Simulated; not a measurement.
Mulliken charges of `OC(O)F` from r2SCAN/def2-TZVPP (PBE0-D4/def2-TZVP geometry).

```
atom   x (Å)   y (Å)   z (Å)  charge (e)
  O1  -0.645   0.104  -1.002      -0.325
  C2  -0.229  -0.088   0.300       0.416
  O3   1.109   0.136   0.476      -0.332
  F4  -0.538  -1.384   0.570      -0.213
  H5  -0.464   1.019  -1.238       0.208
  H6  -0.755   0.546   1.020       0.037
  H7   1.583  -0.402  -0.172       0.209
```

**Question.** By hand: the dipole of these point charges (1 e Å = 4.8032 D).

**Answer.** Σ q r = (0.067, 0.327, -0.085) e Å, of length 0.344 e Å = 1.65 D.

**Question.** How does the dipole of the full density compare? (Estimate.)

**Answer.** The calculation gave: (0.141, 0.377, -0.175) e Å, 2.11 D; the point charges give 0.78 times that, at 12° from its direction.

Point charges leave out the atoms' own dipoles, such as those of lone pairs, and Mulliken's split depends on the basis, so the two needn't agree.

Wall times of runs on this molecule (7 atoms): PBE0-D4/def2-TZVPP single point, 2.1 s; PBE0-D4/def2-TZVP relaxation, 15 s; PBE0-D4/def2-TZVP vibrational analysis, 60 s. They ran on 2 threads of Arm Neoverse V1. The hosts were shared with other jobs. The program was a development build.
